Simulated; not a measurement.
C4H10S (`CCC(C)S`), charge 0, multiplicity 1.

(1) Give a relaxed structure at PBE0-D4/def2-TZVP. (An estimate is asked.)

## Answers

(1) The calculation gave: 
Cartesian coordinates in Å:
```
C 1.8469 -0.5400 0.0334
C 0.3997 -0.5684 0.4866
C -0.4882 0.4971 -0.1392
C -1.8943 0.4577 0.4336
S -0.6614 0.3209 -1.9482
H 2.4449 -1.2636 0.5911
H 1.9378 -0.7895 -1.0261
H 2.2921 0.4474 0.1893
H 0.3583 -0.4257 1.5739
H -0.0380 -1.5516 0.2836
H -0.0550 1.4851 0.0446
H -2.5175 1.2520 0.0196
H -2.3747 -0.5007 0.2175
H -1.8585 0.5772 1.5193
H 0.6078 0.6020 -2.2791
```
This is one stationary point; other conformers may exist.

Wall times of runs on this molecule (15 atoms): PBE0-D4/def2-TZVP relaxation, 29 s; PBE0-D4/def2-TZVP vibrational analysis, 4.3 min. They ran on 4 threads of Intel Xeon. The hosts were shared, and the program was a development build.
